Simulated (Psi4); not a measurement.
# CH3N (SMILES C[N]), run twice

Aim: a geometry optimisation of CH3N at UOMP3/3-21G (sfX2C, density fitting, density fitting for correlation).

Program for the calculation: Psi4 1.11.

**1. The system as given**

CH3N has 5 atoms, charge 0, and is taken as a triplet. As SMILES, `C[N]`. The shape is that of a GFN2-xTB optimisation. The run starts from this shape.

Bond lengths: C1–N2 1.350 Å, C1–H3 1.105 Å, C1–H4 1.105 Å, C1–H5 1.105 Å. Angles: N2–C1–H3 111.3°, N2–C1–H4 111.3°, N2–C1–H5 111.3°, H3–C1–H4 107.5°, H3–C1–H5 107.5°, H4–C1–H5 107.5°.

**2. First attempt**

Input file input.inp:

```
memory 1.6 GB

molecule {
  0 3
  C     -0.04939744    -0.01755556    -0.01341706
  N      2.27872625     0.81029566     0.61756250
  H     -1.53296473     1.25738597     0.71658415
  H     -0.28024638    -0.13012654    -2.08550175
  H     -0.41609880    -1.91999954     0.76479106
  units au
  symmetry c2h
  no_reorient
  no_com
}

set {
  basis         3-21G
  reference     uhf
  scf_type      df
  mp_type       df
  geom_maxiter  40
  g_convergence gau_loose
  relativistic  x2c
}

opt("omp3")
```

Command:

```bash
$ psi4 -i input.inp -o input.out -n 1
```

input.out:

```text
Psi4 1.11 release

RuntimeError:
Fatal Error: User specified point group (C2h(Z)) is not a subgroup of the highest detected point group (C1). If this is because the symmetry increased, try to start the calculation again from the last geometry, after checking any symmetry-dependent input, such as DOCC.

Printing out the relevant lines from the Psithon --> Python processed input file:
    from psi4.driver.wrapper_database import database, db, DB_RGT, DB_RXN
    from psi4.driver.wrapper_autofrag import auto_fragments
    psi4_io = core.IOManager.shared_object()
    core.set_memory_bytes(1600000000)

--> geometry("""
      0 3
      C     -0.04939744    -0.01755556    -0.01341706
      N      2.27872625     0.81029566     0.61756250
      H     -1.53296473     1.25738597     0.71658415
      H     -0.28024638    -0.13012654    -2.08550175

!----------------------------------------------------------------------------------!
!                                                                                  !
! Fatal Error: User specified point group (C2h(Z)) is not a subgroup of the        !
!     highest detected point group (C1). If this is because the symmetry           !
!     increased, try to start the calculation again from the last geometry, after  !
!     checking any symmetry-dependent input, such as DOCC.                         !
!                                                                                  !
!----------------------------------------------------------------------------------!

    Psi4 run time: 0:00:00.00
```

It took 0.64 s on 1 thread of Intel Xeon 6975P-C (Granite Rapids), shared host; peak memory 0.13 GiB.

**3. Reading the log**

The program refused the input.

The telling line is `Fatal Error: User specified point group`. Cause: the symmetry typed doesn't match the structure or state. To mend it: no symmetry line in place of c2h.

**4. The mended input**

Input file input.in:

```
memory 1600 mb

molecule system {
  0 3
  C     -0.04939744    -0.01755556    -0.01341706
  N      2.27872625     0.81029566     0.61756250
  H     -1.53296473     1.25738597     0.71658415
  H     -0.28024638    -0.13012654    -2.08550175
  H     -0.41609880    -1.91999954     0.76479106
  units au
  no_reorient
  no_com
}

set {
  basis 3-21G
  reference uhf
  scf_type df
  mp_type df
  geom_maxiter 40
  g_convergence gau_loose
  relativistic x2c
}

optimize('omp3')
print_variables()
```

Command:

```bash
$ psi4 -n 1 input.in input.out
```

input.out (excerpt; [...] marks lines left out):

```text
[...]
  Running in c1 symmetry.
[...]
  Nuclear repulsion =   31.450834364584978
[...]
  Multiplicity = 3
[...]
  Nalpha       = 9
  Nbeta        = 7
[...]
    Number of basis functions: 24
[...]
    WARNING: The X2C and Dirac Hamiltonians have substatially different eigenvalues!
             This is probably caused by the recontraction of the basis set.
[...]
   @DF-UHF iter   1:   -93.42974580462396   -7.82888e-01   1.06344e-02 ADIIS/DIIS
[...]
	Warning: cc_lambda option is changed to TRUE
	For this residual convergence, default PCG convergence is:     1.00e-07
[...]
	DF-SCS-MP2 Total Energy (a.u.)     :   -93.65820991410602
	DF-SOS-MP2 Total Energy (a.u.)     :   -93.65865928088807
[...]
	Warning: cc_lambda option is changed to TRUE
	For this residual convergence, default PCG convergence is:     1.00e-07
[...]
   @DF-UHF iter  17:   -93.52145154160186    0.00000e+00   8.19427e-11 DIIS
[...]
   @S^2 Observed:                2.019699315E+00
[...]
  @DF-UHF Final Energy:   -93.52145154160186
   => Energetics <=
    Nuclear Repulsion Energy =             29.4764557260367752
    One-Electron Energy =                -184.3472237633434077
    Two-Electron Energy =                  61.3493164957047625
    Total Energy =                        -93.5214515416018628
  UHF NO Occupations:
  HONO-2 :    7  A 1.9925905
  HONO-1 :    8  A 1.0000000
[...]
 Multipole Moments:
 ------------------------------------------------------------------------------------
     Multipole            Electronic (a.u.)      Nuclear  (a.u.)        Total (a.u.)
 ------------------------------------------------------------------------------------
 L = 1.  Multiply by 2.5417464519 to convert [e a0] to [Debye]
 Dipole X            :        -14.8753376           14.1143547           -0.7609829
 Dipole Y            :         -5.2891343            5.0190734           -0.2700609
 Dipole Z            :         -4.0308523            3.8249741           -0.2058782
 Magnitude           :                                                    0.8333149
[...]
	DF-MP2 Total Energy (a.u.)         :   -93.66846517419862
[...]
	DF-MP3 Total Energy (a.u.)         :   -93.68554437128437
[...]
	DF-MP3 Total Energy (a.u.)         :   -93.68719164436736
[...]
	DF-OMP3 Total Energy (a.u.)        :   -93.68719164435861
[...]
```

On the terminal:

```text
Optimizer: Optimization complete!
```

Run time: 2.5 min. Hardware: 1 thread of Intel Xeon 6975P-C (Granite Rapids), shared host; peak memory 0.21 GiB.

Step by step:

```csv
step,energy from the first frame kept (eV),largest force (eV/Å)
0,0.0000,4.5645
1,-0.2437,1.9969
2,-0.2934,0.8932
3,-0.3038,0.4363
4,-0.3068,0.1864
5,-0.3074,0.0620
```

After the run. Bond lengths: C1–N2 1.508 Å, C1–H3 1.098 Å, C1–H4 1.098 Å, C1–H5 1.098 Å. Angles: N2–C1–H3 109.8°, N2–C1–H4 109.8°, N2–C1–H5 109.8°, H3–C1–H4 109.2°, H3–C1–H5 109.2°, H4–C1–H5 109.2°.

**5. Results**

At UOMP3/3-21G (sfX2C, density fitting, density fitting for correlation):

| quantity | value |
| --- | --- |
| total energy at the end | -93.68719 Eh |
| correlation energy | -165.7 mEh |
| ⟨S²⟩ of the reference determinant | 2.020 |

The optimisation took 6 steps and changed the energy by -0.307 eV.
